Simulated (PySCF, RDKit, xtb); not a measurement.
# BP2H3: from the formula to a structure, part 3 of 4

Task: start from the formula BP2H3, draw up candidate structures, narrow them down in stages, and characterise the one that lies lowest at 298.15 K.

xtb, the unnamed code and PySCF; isolated molecules.

## Step 6: The relaxed candidates

```csv
label,spin,r2SCAN-D4/def2-SVP (kcal/mol),"PBE-D3(BJ)/def2-SVP, relaxed (kcal/mol)",note
c791,singlet,0.0,0.0,
c584a,singlet,6.7,0.0,same minimum as c791
c212a,singlet,0.2,4.0,
c995a,singlet,0.0,4.0,
```

c791: Bond lengths: B1–P2 1.807 Å, B1–P3 1.891 Å, P2–P3 2.156 Å, P3–H4 1.430 Å, P3–H5 1.430 Å, B1–H6 1.204 Å. Angles: B1–P2–P3 56.2°, P2–B1–P3 71.3°, B1–P3–P2 52.5°, P2–B1–H6 150.6°, P3–B1–H6 138.1°, B1–P3–H4 126.8°, B1–P3–H5 126.8°, P2–P3–H4 120.1°, P2–P3–H5 120.1°, H4–P3–H5 102.8°.

c584a: Bond lengths: B1–P2 1.807 Å, B1–P3 1.891 Å, P2–P3 2.156 Å, B1–H4 1.204 Å, P3–H5 1.430 Å, P3–H6 1.430 Å. Angles: B1–P2–P3 56.2°, P2–B1–P3 71.3°, B1–P3–P2 52.5°, P2–B1–H4 150.6°, P3–B1–H4 138.1°, B1–P3–H5 126.8°, B1–P3–H6 126.8°, P2–P3–H5 120.1°, P2–P3–H6 120.1°, H5–P3–H6 102.8°.

c212a: Bond lengths: B1–P2 1.900 Å, B1–P3 1.900 Å, B1–H4 1.206 Å, P2–H5 1.445 Å, P3–H6 1.445 Å. Angles: P2–B1–P3 74.4°, B1–P2–H5 91.3°, P2–B1–H4 142.8°, P3–B1–H4 142.8°, B1–P3–H6 91.3°. A long bond or contact: P2–P3 2.296 Å.

c995a: Bond lengths: B1–P2 1.887 Å, B1–P3 1.887 Å, B1–H4 1.206 Å, P2–H5 1.448 Å, P3–H6 1.448 Å. Angles: P2–B1–P3 74.7°, B1–P2–H5 90.9°, P2–B1–H4 141.8°, P3–B1–H4 141.8°, B1–P3–H6 90.9°. A long bond or contact: P2–P3 2.290 Å.

## Step 7: Harmonic analysis of the finalists

The lowest few go on as finalists. In this search the thermal terms come from GFN2-xTB at its own nearest minimum. The first, c791:

File start.xyz:

```xyz
6
c791
B      0.639675    -0.258018    -0.369982
P      1.378473    -1.074109     1.062495
P      0.121483     0.672239     1.192389
H      0.658056     1.908264     1.672059
H     -1.143975     0.597256     1.854766
H      0.463547    -0.181543    -1.558957
```

On the command line:

```
$ xtb start.xyz --gfn 2 --ohess tight
```

Output (excerpt; [...] marks lines left out):

```text
[...]
         ::                     SUMMARY                     ::
         :::::::::::::::::::::::::::::::::::::::::::::::::::::
         :: total energy              -7.747271325745 Eh    ::
         :: gradient norm              0.000300049586 Eh/a0 ::
         :: HOMO-LUMO gap              3.053652396045 eV    ::
         ::.................................................::
         :: SCC energy                -7.815580785297 Eh    ::
         :: -> isotropic ES            0.021867531647 Eh    ::
         :: -> anisotropic ES          0.000830271711 Eh    ::
         :: -> anisotropic XC          0.003639587226 Eh    ::
         :: -> dispersion             -0.003516890554 Eh    ::
         :: repulsion energy           0.068309459551 Eh    ::
         :: add. restraining           0.000000000000 Eh    ::
         :: total charge              -0.000000000000 e     ::
         :::::::::::::::::::::::::::::::::::::::::::::::::::::
[...]
          | TOTAL ENERGY               -7.747271325744 Eh   |
          | TOTAL ENTHALPY             -7.711954278359 Eh   |
          | TOTAL FREE ENERGY          -7.744390151655 Eh   |
          | GRADIENT NORM               0.000300040283 Eh/α |
[...]
```

## Step 8: Zero-point energy and free-energy terms

As xtb prints them, at 298.15 K, with its own treatment of low modes:

```csv
label,SMILES,spin,lowest mode (cm⁻¹),zero-point (kcal/mol),G − E (kcal/mol)
c791,[BH-]1=P[P@H2+]1,singlet,241,18.7,1.8
c212a,[BH]1[PH][PH]1 ‡,singlet,234,18.2,1.7
c995a,B1[P@H][P@H]1,singlet,384,18.1,1.4
```

‡ marks the bonded skeleton alone, with all bonds drawn single: no Lewis structure was assigned that passes a check against the bond lengths.

## Step 9: Energies at the top level

Each finalist gets a single point at CCSD(T)/def2-TZVP.

c791, CCSD(T)/def2-TZVP:

File calc.py:

```python
from pyscf import gto, cc

molecule = gto.M(
    atom='''
B      0.639675    -0.258018    -0.369982
P      1.378473    -1.074109     1.062495
P      0.121483     0.672239     1.192389
H      0.658056     1.908264     1.672059
H     -1.143975     0.597256     1.854766
H      0.463547    -0.181543    -1.558957
''',
    basis='def2-tzvp',
    spin=0,
    max_memory=3720,
    charge=0,
    verbose=3,
)

hf = molecule.RHF()
hf.conv_tol = 1e-09
hf.max_cycle = 100
hf.kernel()
if not hf.converged:
    hf = hf.newton().run(hf.mo_coeff, hf.mo_occ)

mycc = cc.CCSD(hf, frozen=11)
mycc.kernel()
e_t = mycc.ccsd_t()
e_tot = mycc.e_tot + e_t
print('E(%s) = %.9f' % ('CCSD(T)', e_tot))
```

On the command line:

```
$ OMP_NUM_THREADS=2 python calc.py
```

Output:

```text
converged SCF energy = -707.894181040267
E(CCSD) = -708.3267509360413  E_corr = -0.4325698957740284
CCSD(T) correction = -0.0250765396741948
E(CCSD(T)) = -708.351827476
```

Run time: 23 s. Hardware: 2 threads of Intel Xeon Platinum 8259CL at 2.50GHz (Skylake/Cascade Lake), shared host; peak memory 1.1 GiB.

## Step 10: c212a at CCSD(T)/def2-TZVP

File geometry.xyz:

```xyz
6

B     -1.186500     0.215335    -0.901313
P      0.271239    -0.541597     0.053400
P     -0.972770     1.295042     0.647394
H     -1.851564     0.087525    -1.899444
H      1.217387     0.261197    -0.688076
H     -1.922842     0.490128     1.381444
```

File job.py:

```python
from pyscf import gto, cc

mol = gto.M(
    atom='geometry.xyz',
    max_memory=3720,
    spin=0,
    basis='def2-tzvp',
    verbose=3,
)

mf = mol.RHF()
mf.conv_tol = 1e-09
mf.max_cycle = 100
mf.kernel()
if not mf.converged:
    mf = mf.newton().run(mf.mo_coeff, mf.mo_occ)

mycc = cc.CCSD(mf, frozen=11)
mycc.kernel()
e_t = mycc.ccsd_t()
etot = mycc.e_tot + e_t
print('Final energy', etot)
```

On the command line:

```
$ OMP_NUM_THREADS=2 python job.py
```

Output:

```text
converged SCF energy = -707.891904010779
E(CCSD) = -708.3205668705718  E_corr = -0.4286628597931332
CCSD(T) correction = -0.0232855768752068
Final energy -708.343852447447
```

Run time: 25 s. Hardware: 2 threads of Intel Xeon Platinum 8259CL at 2.50GHz (Skylake/Cascade Lake), shared host; peak memory 1.1 GiB.

## Step 11: The ranking

Energies in kcal/mol from c791; G adds the thermal terms to the CCSD(T)/def2-TZVP energy. The columns left of the relaxed level are at the tight-binding geometries.

```csv
label,SMILES,spin,GFN2-xTB,HF/STO-3G,r2SCAN-D4/def2-SVP,PBE-D3(BJ)/def2-SVP,HF/def2-TZVP,MP2/def2-TZVP,CCSD(T)/def2-TZVP,G,share at equilibrium,T1
c791,[BH-]1=P[P@H2+]1,singlet,0.0,0.0,0.0,0.0,0.0,0.0,0.0,0.0,99.9 %,0.017
c995a,B1[P@H][P@H]1,singlet,-1.3,-22.7,0.0,4.0,2.2,7.9,5.1,4.7,< 0.1 %,0.019
c212a,[BH]1[PH][PH]1 ‡,singlet,-3.6,-24.7,0.2,4.0,1.4,8.1,5.0,4.9,< 0.1 %,0.020
```

‡ marks the bonded skeleton alone, with all bonds drawn single: no Lewis structure was assigned that passes a check against the bond lengths.

Lowest found: c791, `[BH-]1=P[P@H2+]1`, a singlet. Bond lengths: B1–P2 1.807 Å, B1–P3 1.891 Å, P2–P3 2.156 Å, P3–H4 1.430 Å, P3–H5 1.430 Å, B1–H6 1.204 Å. Angles: B1–P2–P3 56.2°, P2–B1–P3 71.3°, B1–P3–P2 52.5°, P2–B1–H6 150.6°, P3–B1–H6 138.1°, B1–P3–H4 126.8°, B1–P3–H5 126.8°, P2–P3–H4 120.1°, P2–P3–H5 120.1°, H4–P3–H5 102.8°.

```xyz
6

B     0.6397   -0.2580   -0.3700
P     1.3785   -1.0741    1.0625
P     0.1215    0.6722    1.1924
H     0.6581    1.9083    1.6721
H    -1.1440    0.5973    1.8548
H     0.4635   -0.1815   -1.5590
```

## Step 12: Density, orbitals and dipole (PBE0/def2-TZVPD)

File run.py:

```python
import pyscf.grad
from pyscf import gto, dft

mol = gto.M(
    atom='''
B      0.639675    -0.258018    -0.369982
P      1.378473    -1.074109     1.062495
P      0.121483     0.672239     1.192389
H      0.658056     1.908264     1.672059
H     -1.143975     0.597256     1.854766
H      0.463547    -0.181543    -1.558957
''',
    basis='def2-tzvpd',
    spin=0,
    max_memory=3720,
    verbose=3,
    charge=0,
)

mf = dft.RKS(mol)
mf.xc = 'pbe0'
mf = mf.density_fit(auxbasis='def2-universal-jkfit')
mf.max_cycle = 100
mf.conv_tol = 1e-09
mf.grids.level = 3
mf.kernel()
if not mf.converged:
    mf = mf.newton().run(mf.mo_coeff, mf.mo_occ)

e_final = mf.e_tot
print('E(%s) = %.9f' % ('PBE0', e_final))
grad = mf.Gradients().kernel()
mf.analyze()
```

On the command line:

```
$ OMP_NUM_THREADS=2 python run.py
```

Output:

```text
converged SCF energy = -709.062394489066
E(PBE0) = -709.062394489
--------------- DFRKS gradients ---------------
         x                y                z
0 B    -0.0008797017     0.0012453130     0.0002606081
1 P     0.0102387885    -0.0132435770     0.0059707853
2 P    -0.0034186988     0.0040752146    -0.0045545570
3 H     0.0029965853     0.0074664983     0.0034508032
4 H    -0.0074978342    -0.0001778885     0.0045164793
5 H    -0.0014398077     0.0006379405    -0.0096454386
----------------------------------------------
**** MO energy ****
MO #1   energy= -77.2538502578059  occ= 2
MO #2   energy= -77.2037520347475  occ= 2
MO #3   energy= -6.79980136627985  occ= 2
MO #4   energy= -6.64969940910252  occ= 2
MO #5   energy= -6.60021916803898  occ= 2
MO #6   energy= -4.78537588204727  occ= 2
MO #7   energy= -4.78530798593649  occ= 2
MO #8   energy= -4.78297986058116  occ= 2
MO #9   energy= -4.73669032576351  occ= 2
MO #10  energy= -4.73429904308701  occ= 2
MO #11  energy= -4.73171301646374  occ= 2
MO #12  energy= -0.74413007412608  occ= 2
MO #13  energy= -0.592161190903857 occ= 2
MO #14  energy= -0.462929079095604 occ= 2
MO #15  energy= -0.441515547324915 occ= 2
MO #16  energy= -0.401383320372023 occ= 2
MO #17  energy= -0.310569111536866 occ= 2
MO #18  energy= -0.271711795228947 occ= 2
MO #19  energy= -0.258558037706559 occ= 2
MO #20  energy= -0.0509271881254048 occ= 0
MO #21  energy= -0.0290166927008659 occ= 0
MO #22  energy= -0.00762489910065511 occ= 0
MO #23  energy= 0.0162431558077021 occ= 0
MO #24  energy= 0.0403751078921815 occ= 0
MO #25  energy= 0.0452139754219928 occ= 0
MO #26  energy= 0.051184906682759  occ= 0
MO #27  energy= 0.0674750239472246 occ= 0
MO #28  energy= 0.0829420146249826 occ= 0
MO #29  energy= 0.0944028480451198 occ= 0
MO #30  energy= 0.103085250049826  occ= 0
MO #31  energy= 0.110714216408349  occ= 0
MO #32  energy= 0.118695776104146  occ= 0
MO #33  energy= 0.125007904337316  occ= 0
MO #34  energy= 0.130579307147985  occ= 0
MO #35  energy= 0.146635433624543  occ= 0
MO #36  energy= 0.15270594788562   occ= 0
MO #37  energy= 0.179423980283822  occ= 0
MO #38  energy= 0.188659059831675  occ= 0
MO #39  energy= 0.190614279580764  occ= 0
MO #40  energy= 0.20375536509211   occ= 0
MO #41  energy= 0.207138884990553  occ= 0
MO #42  energy= 0.228770084006642  occ= 0
MO #43  energy= 0.245543053328714  occ= 0
MO #44  energy= 0.248110219332186  occ= 0
MO #45  energy= 0.251086040387506  occ= 0
MO #46  energy= 0.265926888286329  occ= 0
MO #47  energy= 0.274047607790456  occ= 0
MO #48  energy= 0.285135215547728  occ= 0
MO #49  energy= 0.300834296130235  occ= 0
MO #50  energy= 0.316277235788074  occ= 0
MO #51  energy= 0.322779641361377  occ= 0
MO #52  energy= 0.33237179724219   occ= 0
MO #53  energy= 0.339447891583779  occ= 0
MO #54  energy= 0.346539189878338  occ= 0
MO #55  energy= 0.351340342239547  occ= 0
MO #56  energy= 0.358766938030602  occ= 0
MO #57  energy= 0.399555822364509  occ= 0
MO #58  energy= 0.405786218755788  occ= 0
MO #59  energy= 0.420778582342985  occ= 0
MO #60  energy= 0.424487064135371  occ= 0
MO #61  energy= 0.438502621557162  occ= 0
MO #62  energy= 0.459760836094575  occ= 0
MO #63  energy= 0.470120259047652  occ= 0
MO #64  energy= 0.490947388555875  occ= 0
MO #65  energy= 0.50008699889941   occ= 0
MO #66  energy= 0.525873039250696  occ= 0
MO #67  energy= 0.537085493311855  occ= 0
MO #68  energy= 0.547777065207339  occ= 0
MO #69  energy= 0.564759500824631  occ= 0
MO #70  energy= 0.570596590116165  occ= 0
MO #71  energy= 0.609910364277665  occ= 0
MO #72  energy= 0.6309931326293    occ= 0
MO #73  energy= 0.658409374366069  occ= 0
MO #74  energy= 0.660966635806907  occ= 0
MO #75  energy= 0.685864196438061  occ= 0
MO #76  energy= 0.712451454196538  occ= 0
MO #77  energy= 0.750479192199641  occ= 0
MO #78  energy= 0.769558843244969  occ= 0
MO #79  energy= 0.809953178899632  occ= 0
MO #80  energy= 0.818720650768627  occ= 0
MO #81  energy= 0.892238261007821  occ= 0
MO #82  energy= 0.913658022367954  occ= 0
MO #83  energy= 0.994043525571545  occ= 0
MO #84  energy= 1.06096356965731   occ= 0
MO #85  energy= 1.17165057949403   occ= 0
MO #86  energy= 1.18876369147168   occ= 0
MO #87  energy= 1.19970978677829   occ= 0
MO #88  energy= 1.23968699976243   occ= 0
MO #89  energy= 1.25210927520655   occ= 0
MO #90  energy= 1.25879937555719   occ= 0
MO #91  energy= 1.29839449255329   occ= 0
MO #92  energy= 1.31998732289674   occ= 0
MO #93  energy= 1.33960829818543   occ= 0
MO #94  energy= 1.34096945375752   occ= 0
MO #95  energy= 1.37362102793012   occ= 0
MO #96  energy= 1.3906927295077    occ= 0
MO #97  energy= 1.40790692707054   occ= 0
MO #98  energy= 1.4198044974528    occ= 0
MO #99  energy= 1.42485149954983   occ= 0
MO #100 energy= 1.4332031695585    occ= 0
MO #101 energy= 1.46907646733914   occ= 0
MO #102 energy= 1.50004767297827   occ= 0
MO #103 energy= 1.56497156606488   occ= 0
MO #104 energy= 1.56956236464907   occ= 0
MO #105 energy= 1.58739347660759   occ= 0
MO #106 energy= 1.6230159316339    occ= 0
MO #107 energy= 1.69917991222466   occ= 0
MO #108 energy= 1.70007391656737   occ= 0
MO #109 energy= 1.73995051310735   occ= 0
MO #110 energy= 1.74522232457498   occ= 0
MO #111 energy= 1.79255708569195   occ= 0
MO #112 energy= 1.81980737768428   occ= 0
MO #113 energy= 1.8351301586533    occ= 0
MO #114 energy= 1.86025413748099   occ= 0
MO #115 energy= 1.90378238536823   occ= 0
MO #116 energy= 1.91230655150014   occ= 0
MO #117 energy= 1.92888486879932   occ= 0
MO #118 energy= 1.965977659682     occ= 0
MO #119 energy= 1.99122670779381   occ= 0
MO #120 energy= 2.03267675705862   occ= 0
MO #121 energy= 2.04024422025217   occ= 0
MO #122 energy= 2.09376579375866   occ= 0
MO #123 energy= 2.09671282921342   occ= 0
MO #124 energy= 2.15198247181258   occ= 0
MO #125 energy= 2.21016169785105   occ= 0
MO #126 energy= 2.31005639132559   occ= 0
MO #127 energy= 2.3556184047056    occ= 0
MO #128 energy= 2.37415773136912   occ= 0
MO #129 energy= 2.4044269246619    occ= 0
MO #130 energy= 2.49113129256444   occ= 0
MO #131 energy= 2.51802913779201   occ= 0
MO #132 energy= 2.56236887211085   occ= 0
MO #133 energy= 2.61234142787999   occ= 0
MO #134 energy= 2.72333319941023   occ= 0
MO #135 energy= 2.77596574174972   occ= 0
MO #136 energy= 2.79739190985566   occ= 0
MO #137 energy= 2.8949512388138    occ= 0
MO #138 energy= 2.95030730101807   occ= 0
MO #139 energy= 3.01352649586156   occ= 0
MO #140 energy= 3.16062792668174   occ= 0
MO #141 energy= 3.56521174906003   occ= 0
MO #142 energy= 7.44382544394526   occ= 0
MO #143 energy= 7.45806945159973   occ= 0
MO #144 energy= 7.51779332503036   occ= 0
MO #145 energy= 7.62369484374795   occ= 0
MO #146 energy= 7.84586888632522   occ= 0
MO #147 energy= 7.89036307831935   occ= 0
MO #148 energy= 14.4131286688355   occ= 0
MO #149 energy= 14.6308526819629   occ= 0
MO #150 energy= 14.7609648739375   occ= 0
 ** Mulliken atomic charges  **
charge of    0B =     -0.34979
charge of    1P =     -0.03196
charge of    2P =      0.31877
charge of    3H =      0.00851
charge of    4H =      0.00850
charge of    5H =      0.04597
Dipole moment(X, Y, Z, Debye): -1.04205,  1.54430,  0.80061
```

It took 13 s on 2 threads of Intel Xeon Platinum 8259CL at 2.50GHz (Skylake/Cascade Lake), shared host; peak memory 1.3 GiB.

(Part 3 of 4 ends here.)
